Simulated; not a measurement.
Input (SVWN5/def2-TZVPD):

Input:
```yaml
crystal:
  periodic: [false, false, false]
  atoms:
    - {symbol: H, position_ang: [-0.00000000, -0.00000000, -0.37201156]}
    - {symbol: H, position_ang: [0.00000000, 0.00000000, 0.37201156]}
basis:
  gaussian:
    orbitals: def2-TZVPD
hamiltonian:
  xc: {name: SVWN5}
magnetization: {spin_polarized: true, initial_magnetization: 2}
```

End of the output:

```
integrals: 0.00 GiB planned
102 factors; their error is unknown
mean field: 0.04 GiB planned
mean field evaluation 1: about -20.5691 eV, gradient 6.8e-1 eV
mean field evaluation 2: about -20.5820 eV, gradient 2.0e-1 eV
mean field evaluation 4: about -20.5755 eV, gradient 1.1e-1 eV
mean field evaluation 8: about -20.5757 eV, gradient 2.7e-4 eV
integrals: 0.03 GiB planned
a density is far from that of the atoms, so the factors are made again for it
156 factors; integrals over basis functions are off by at most 1.3e-3 eV
mean field: 0.04 GiB planned
mean field evaluation 16: about -20.5757 eV, gradient 2.2e-6 eV
mean field -20.57565907 eV, -0.7561415240 hartree, gradient 2.2e-6 eV, S^2 2.000000; 0 other end points of the search recorded, 0 dependent functions left out
reference -20.57567727 eV, -0.7561421930 hartree; 2, 0 occupied and 16, 18 virtual orbitals, 156 factors
Total energy: -20.57567727 eV, -0.7561421930 hartree
```

This state (charge 0, triplet) is run at the relaxed geometry of the species with charge 0 and multiplicity 1, and is a spin state other than that species' own.
